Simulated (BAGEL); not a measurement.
# doublet [C5H8]+: levels of theory compared

Wanted: a comparison of 4 runs (UHF/STO-3G, UHF/3-21G, ROHF/6-31G*, UHF/6-31G*) of doublet [C5H8]+. 

The results are computed with BAGEL 1.2.2.

## Step 1: The molecule

[C5H8]+: 13 atoms, total charge +1, spin state doublet. SMILES of the parent species: `C=C/C=C\C`. Geometry: relaxed at PBE0-D4/def2-TZVP. This is one conformer, not always the lowest. That shape belongs to the parent species and isn't relaxed for this state.

Bond lengths: C1–C2 1.333 Å, C2–C3 1.448 Å, C3–C4 1.337 Å, C4–C5 1.489 Å, C1–H6 1.086 Å, C1–H7 1.083 Å, C2–H8 1.086 Å, C3–H9 1.088 Å, C4–H10 1.087 Å, C5–H11 1.095 Å, C5–H12 1.095 Å, C5–H13 1.089 Å. Some angles: C1–C2–C3 123.6°, C2–C3–C4 126.7°, C3–C4–C5 127.5°, C1–C2–H8 118.6°, C3–C2–H8 117.8°, C2–C1–H6 121.3°, C2–C1–H7 121.7°, C2–C3–H9 115.5°, C4–C3–H9 117.9°, C3–C4–H10 117.2°.

## Step 2: The energy at UHF/STO-3G (density fitting with cc-pvqz-jkfit) (run 1)

input.json

```json
{ "bagel": [

{
  "title": "molecule",
  "basis": "sto-3g",
  "df_basis": "cc-pvqz-jkfit",
  "angstrom": "true",
  "geometry": [
    { "atom": "C", "xyz": [   -0.087750,    1.089120,   -2.224780 ] },
    { "atom": "C", "xyz": [    0.190570,    0.487280,   -1.068060 ] },
    { "atom": "C", "xyz": [   -0.810270,    0.159170,   -0.074530 ] },
    { "atom": "C", "xyz": [   -0.600940,   -0.441370,    1.101940 ] },
    { "atom": "C", "xyz": [    0.696870,   -0.909170,    1.661230 ] },
    { "atom": "H", "xyz": [   -1.104050,    1.369260,   -2.483640 ] },
    { "atom": "H", "xyz": [    0.686340,    1.320200,   -2.946140 ] },
    { "atom": "H", "xyz": [    1.222590,    0.225890,   -0.852940 ] },
    { "atom": "H", "xyz": [   -1.830410,    0.437560,   -0.328870 ] },
    { "atom": "H", "xyz": [   -1.469340,   -0.614670,    1.733010 ] },
    { "atom": "H", "xyz": [    0.663630,   -1.984780,    1.863180 ] },
    { "atom": "H", "xyz": [    0.901360,   -0.420670,    2.619550 ] },
    { "atom": "H", "xyz": [    1.541390,   -0.717820,    1.000060 ] }
  ]
},
{ "title": "uhf", "charge": 1, "nopen": 1 },
{ "title": "print", "file": "orbitals.molden", "orbitals": "true" }

]}
```

Started as:

```
$ BAGEL_NUM_THREADS=1 BAGEL input.json > input.out
```

The log of the run:

```text
* using 1 threads per process

  ===============================================================
  ===============================================================

  *** Geometry ***

  { "atom" : "C", "xyz" : [     -0.165823,      2.058139,     -4.204225 ] },
  { "atom" : "C", "xyz" : [      0.360125,      0.920826,     -2.018341 ] },
  { "atom" : "C", "xyz" : [     -1.531188,      0.300788,     -0.140841 ] },
  { "atom" : "C", "xyz" : [     -1.135612,     -0.834068,      2.082365 ] },
  { "atom" : "C", "xyz" : [      1.316893,     -1.718082,      3.139270 ] },
  { "atom" : "H", "xyz" : [     -2.086352,      2.587526,     -4.693399 ] },
[... 5 lines of this table left out ...]
  { "atom" : "H", "xyz" : [      1.703324,     -0.794951,      4.950232 ] },
  { "atom" : "H", "xyz" : [      2.912805,     -1.356483,      1.889840 ] },

  Number of auxiliary basis functions:      938

  Since a DF basis is specified, we compute 2- and 3-index integrals:
    o Being stored without compression. Storage requirement is 0.008 GB

  Number of basis functions:       33
  Number of electrons      :       38

    * METHOD: MOLECULE                             0.87

  *** Open-shell HF ***

  === Nuclear Repulsion ===
   156.3129980822

      * DIIS with orbital gradients will be used.

  === UHF iteration (sto-3g) ===
      0       -191.31667298          0.02159992           0.10
      1       -191.38019566          0.00447242           0.10
      2       -191.38583023          0.00154449           0.10
      3       -191.38793798          0.00077348           0.10
      4       -191.38909940          0.00060440           0.10
      5       -191.39019300          0.00039167           0.10
[... 15 lines of this table left out ...]
     21       -191.39073527          0.00000002           0.10
     22       -191.39073527          0.00000001           0.10
    * SCF iteration converged.

    * S^2 (UHF) is 0.9014

    * Permanent dipole moment:
           (    0.351387,    -0.137627,     0.174055) a.u.

    * METHOD: UHF                                  2.40

    * METHOD: PRINT                                0.00

  ===============================================================
```

It took 3.6 s on 1 thread of Arm Neoverse V2, shared host; peak memory 0.09 GiB.

## Step 3: A single-point energy at UHF/3-21G (density fitting with cc-pvqz-jkfit) (run 2)

input.json

```json
{ "bagel" : [

{
  "title" : "molecule",
  "basis" : "3-21g",
  "df_basis" : "cc-pvqz-jkfit",
  "angstrom" : true,
  "geometry" : [
    { "atom" : "C", "xyz" : [   -0.087750,    1.089120,   -2.224780 ] },
    { "atom" : "C", "xyz" : [    0.190570,    0.487280,   -1.068060 ] },
    { "atom" : "C", "xyz" : [   -0.810270,    0.159170,   -0.074530 ] },
    { "atom" : "C", "xyz" : [   -0.600940,   -0.441370,    1.101940 ] },
    { "atom" : "C", "xyz" : [    0.696870,   -0.909170,    1.661230 ] },
    { "atom" : "H", "xyz" : [   -1.104050,    1.369260,   -2.483640 ] },
    { "atom" : "H", "xyz" : [    0.686340,    1.320200,   -2.946140 ] },
    { "atom" : "H", "xyz" : [    1.222590,    0.225890,   -0.852940 ] },
    { "atom" : "H", "xyz" : [   -1.830410,    0.437560,   -0.328870 ] },
    { "atom" : "H", "xyz" : [   -1.469340,   -0.614670,    1.733010 ] },
    { "atom" : "H", "xyz" : [    0.663630,   -1.984780,    1.863180 ] },
    { "atom" : "H", "xyz" : [    0.901360,   -0.420670,    2.619550 ] },
    { "atom" : "H", "xyz" : [    1.541390,   -0.717820,    1.000060 ] }
  ]
},
{
  "title" : "uhf",
  "charge" : 1,
  "nopen" : 1
},
{
  "title" : "print",
  "file" : "orbitals.molden",
  "orbitals" : true
}

]}
```

Started as:

```
$ BAGEL_NUM_THREADS=1 BAGEL input.json > input.out
```

The log of the run:

```text
* using 1 threads per process

  ===============================================================
  ===============================================================

  *** Geometry ***

  { "atom" : "C", "xyz" : [     -0.165823,      2.058139,     -4.204225 ] },
  { "atom" : "C", "xyz" : [      0.360125,      0.920826,     -2.018341 ] },
  { "atom" : "C", "xyz" : [     -1.531188,      0.300788,     -0.140841 ] },
  { "atom" : "C", "xyz" : [     -1.135612,     -0.834068,      2.082365 ] },
  { "atom" : "C", "xyz" : [      1.316893,     -1.718082,      3.139270 ] },
  { "atom" : "H", "xyz" : [     -2.086352,      2.587526,     -4.693399 ] },
[... 5 lines of this table left out ...]
  { "atom" : "H", "xyz" : [      1.703324,     -0.794951,      4.950232 ] },
  { "atom" : "H", "xyz" : [      2.912805,     -1.356483,      1.889840 ] },

  Number of auxiliary basis functions:      938

  Since a DF basis is specified, we compute 2- and 3-index integrals:
    o Being stored without compression. Storage requirement is 0.028 GB

  Number of basis functions:       61
  Number of electrons      :       38

    * METHOD: MOLECULE                             0.88

  *** Open-shell HF ***

  === Nuclear Repulsion ===
   156.3129980822

      * DIIS with orbital gradients will be used.

  === UHF iteration (3-21g) ===
      0       -192.52010144          0.02761895           0.19
      1       -192.59920183          0.00695074           0.19
      2       -192.60667046          0.00250362           0.19
      3       -192.60841570          0.00102783           0.19
      4       -192.60927491          0.00042960           0.19
      5       -192.60969019          0.00030108           0.19
[... 16 lines of this table left out ...]
     22       -192.61017931          0.00000002           0.19
     23       -192.61017931          0.00000001           0.19
    * SCF iteration converged.

    * S^2 (UHF) is 0.8604

    * Permanent dipole moment:
           (    0.283384,    -0.144384,     0.209370) a.u.

    * METHOD: UHF                                  4.69

    * METHOD: PRINT                                0.01

  ===============================================================
```

Wall time 6 s (1 thread of Arm Neoverse V2, shared host); peak memory 0.14 GiB.

Run 3 isn't shown in full; the table further down has it.

## Step 4: The energy at UHF/6-31G(d) (density fitting with cc-pvqz-jkfit, spherical functions) (run 4)

input.json

```json
{ "bagel": [

{
  "title": "molecule",
  "basis": "6-31gs.json",
  "df_basis": "cc-pvqz-jkfit",
  "angstrom": "true",
  "geometry": [
    { "atom": "C", "xyz": [   -0.087750,    1.089120,   -2.224780 ] },
    { "atom": "C", "xyz": [    0.190570,    0.487280,   -1.068060 ] },
    { "atom": "C", "xyz": [   -0.810270,    0.159170,   -0.074530 ] },
    { "atom": "C", "xyz": [   -0.600940,   -0.441370,    1.101940 ] },
    { "atom": "C", "xyz": [    0.696870,   -0.909170,    1.661230 ] },
    { "atom": "H", "xyz": [   -1.104050,    1.369260,   -2.483640 ] },
    { "atom": "H", "xyz": [    0.686340,    1.320200,   -2.946140 ] },
    { "atom": "H", "xyz": [    1.222590,    0.225890,   -0.852940 ] },
    { "atom": "H", "xyz": [   -1.830410,    0.437560,   -0.328870 ] },
    { "atom": "H", "xyz": [   -1.469340,   -0.614670,    1.733010 ] },
    { "atom": "H", "xyz": [    0.663630,   -1.984780,    1.863180 ] },
    { "atom": "H", "xyz": [    0.901360,   -0.420670,    2.619550 ] },
    { "atom": "H", "xyz": [    1.541390,   -0.717820,    1.000060 ] }
  ]
},
{
  "title": "uhf",
  "charge": 1,
  "nopen": 1
},
{
  "title": "print",
  "file": "orbitals.molden",
  "orbitals": "true"
}

]}
```

The basis set 6-31G* is read from a file made from the Basis Set Exchange's data (not shown).

Started as:

```
$ BAGEL_NUM_THREADS=1 BAGEL input.json > input.out
```

The log of the run:

```text
* using 1 threads per process

  ===============================================================
  ===============================================================

  *** Geometry ***

  { "atom" : "C", "xyz" : [     -0.165823,      2.058139,     -4.204225 ] },
  { "atom" : "C", "xyz" : [      0.360125,      0.920826,     -2.018341 ] },
  { "atom" : "C", "xyz" : [     -1.531188,      0.300788,     -0.140841 ] },
  { "atom" : "C", "xyz" : [     -1.135612,     -0.834068,      2.082365 ] },
  { "atom" : "C", "xyz" : [      1.316893,     -1.718082,      3.139270 ] },
  { "atom" : "H", "xyz" : [     -2.086352,      2.587526,     -4.693399 ] },
[... 5 lines of this table left out ...]
  { "atom" : "H", "xyz" : [      1.703324,     -0.794951,      4.950232 ] },
  { "atom" : "H", "xyz" : [      2.912805,     -1.356483,      1.889840 ] },

  Number of auxiliary basis functions:      938

  Since a DF basis is specified, we compute 2- and 3-index integrals:
    o Being stored without compression. Storage requirement is 0.055 GB

  Number of basis functions:       86
  Number of electrons      :       38

    * METHOD: MOLECULE                             1.02

  *** Open-shell HF ***

  === Nuclear Repulsion ===
   156.3129980822

      * DIIS with orbital gradients will be used.

  === UHF iteration (6-31gs.json) ===
      0       -193.57797071          0.02429301           0.27
      1       -193.67904327          0.00663405           0.27
      2       -193.68917081          0.00231887           0.29
      3       -193.69135721          0.00097627           0.28
      4       -193.69234351          0.00034414           0.28
      5       -193.69276617          0.00024599           0.29
[... 16 lines of this table left out ...]
     22       -193.69337456          0.00000002           0.28
     23       -193.69337456          0.00000001           0.28
    * SCF iteration converged.

    * S^2 (UHF) is 0.8746

    * Permanent dipole moment:
           (    0.292571,    -0.162829,     0.244648) a.u.

    * METHOD: UHF                                  7.04

    * METHOD: PRINT                                0.01

  ===============================================================
```

Wall time 8.4 s (1 thread of Arm Neoverse V2, shared host); peak memory 0.2 GiB.

## Step 5: All runs side by side

| run | level | energy (Eh) | ⟨S²⟩ | wall time |
| --- | --- | --- | --- | --- |
| 1 | UHF/STO-3G (density fitting with cc-pvqz-jkfit) | -191.390735 | 0.901 | 3.6 s |
| 2 | UHF/3-21G (density fitting with cc-pvqz-jkfit) | -192.610179 | 0.860 | 6 s |
| 3 | ROHF/6-31G* (density fitting with cc-pvqz-jkfit, spherical functions) | -193.681557 | 0.750 | 8.7 s |
| 4 | UHF/6-31G* (density fitting with cc-pvqz-jkfit, spherical functions) | -193.693375 | 0.875 | 8.4 s |

## Step 6: What came out

| quantity | value |
| --- | --- |
| run 4: total energy | -193.69337 Eh |
| run 4: ⟨S²⟩ | 0.875 |

In words: In run 1 the basis is minimal, so the values are rough. Spin contamination of the reference: run 1 ⟨S²⟩ = 0.90, run 4 ⟨S²⟩ = 0.87, run 2 ⟨S²⟩ = 0.86. All runs together took 27 s, the longest 8.7 s.
